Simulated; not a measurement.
in.yaml

```yaml
crystal:
  periodic: [false, false, false]
  atoms:
    - {symbol: N, position_ang: [0.000000, 0.000000, -1.943000]}
    - {symbol: Al, position_ang: [0.000000, 0.000000, -0.126200]}
    - {symbol: P, position_ang: [0.000000, 0.000000, 2.069200]}
basis:
  gaussian: {orbitals: cc-pVDZ}
total_charge: 1
magnetization: {spin_polarized: true, initial_magnetization: 4}
correlation: {method: bccd_t, electrons: outside_noble_gas}
accuracy: high
scf: {lower_state_search: light}
output: {forces: true}
```

```sh
$ dft run in.yaml --threads 1 --pin off --events-out ev --progress --plain --max-ram 2393MiB
```

Log:

```
988 factors; integrals over basis functions are off by at most 3.8e-9 eV
mean field evaluation 1: about -17316.6364 eV, gradient 3.3e1 eV
mean field evaluation 2: about -17316.6482 eV, gradient 3.3e1 eV
mean field evaluation 4: about -17324.3196 eV, gradient 5.5e0 eV
mean field evaluation 8: about -17325.8733 eV, gradient 7.7e-1 eV
mean field evaluation 16: about -17325.9169 eV, gradient 4.1e-5 eV
mean field evaluation 32: about -17325.9169 eV, gradient 1.9e-7 eV
mean field evaluation 64: about -17325.9169 eV, gradient 3.6e-3 eV
mean field evaluation 96: about -17323.1555 eV, gradient 3.4e-1 eV
mean field evaluation 128: about -17322.8790 eV, gradient 5.3e0 eV
mean field evaluation 160: about -17325.0808 eV, gradient 9.3e-2 eV
...
mean field -17327.13859702 eV, -636.7605986841 hartree, gradient 3.3e-8 eV, S^2 6.030025; 10 other end points of the search recorded, 0 dependent functions left out
determinant -17327.13859702 eV, -636.7605986841 hartree, with singles and doubles -17333.70889170 eV, -637.0020525601 hartree
determinant -17325.91686416 eV, -636.7157008297 hartree, with singles and doubles -17332.67081719 eV, -636.9639040255 hartree
determinant -17325.08288176 eV, -636.6850525419 hartree, with singles and doubles -17332.01502492 eV, -636.9398041039 hartree
determinant -17325.07748318 eV, -636.6848541475 hartree, with singles and doubles -17332.08641840 eV, -636.9424277661 hartree
determinant -17323.15526473 eV, -636.6142139225 hartree, with singles and doubles -17329.45337423 eV, -636.8456651778 hartree
11 core orbitals not correlated: weight in the atoms' cores, before any rotation towards them, 1.000 or more for the frozen orbitals, at most 0.000 for the correlated occupied ones
reference -17327.13859702 eV, -636.7605986841 hartree; 8, 4 occupied and 31, 35 virtual orbitals, 988 factors
second order -5.46120397 eV of doubles, -0.00000000 eV of singles
...
cycle  16  -6.55740691 eV  change    2.9e-8 eV  update   4.7e-8
cycle  17  -6.55740691 eV  change   -4.7e-9 eV  update   3.1e-8
cycle  18  -6.55740681 eV  change    1.0e-7 eV  update   7.0e-8
cycle  19  -6.55740679 eV  change    1.3e-8 eV  update   2.4e-8
cycle  20  -6.55740679 eV  change    5.1e-9 eV  update   9.9e-9
cycle  21  -6.55740679 eV  change    2.7e-9 eV  update   5.3e-9
cycle  22  -6.55740678 eV  change    2.1e-9 eV  update   2.5e-9
cycle  23  -6.55740678 eV  change    1.0e-9 eV  update   1.2e-9
cycle  24  -6.55740678 eV  change   1.3e-10 eV  update  5.7e-10
perturbative correction -0.20970004 eV, -0.0077063344 hartree
the calculation of the forces begins
mean field evaluation 704: about -17327.1264 eV, gradient 1.0e-1 eV
Total energy: -17333.90570385 eV, -637.0092852731 hartree
Atom 0 at     0.000000     0.000000    -1.943000 Å, force     0.000000    -0.000000    -2.047932 eV/Å
Atom 1 at     0.000000     0.000000    -0.126200 Å, force    -0.000000     0.000000     0.039052 eV/Å
Atom 2 at     0.000000     0.000000     2.069200 Å, force     0.000000     0.000000     2.008879 eV/Å
Dipole moment:     0.000000     0.000000     0.070932 e Å
```

Forces (eV/Å):
```
N    0.000  0.000 -2.048
Al   0.000  0.000  0.039
P    0.000  0.000  2.009
```

Ran on 1 thread of Arm Neoverse V1, shared host: 22 s wall, 0.32 GiB peak host memory.
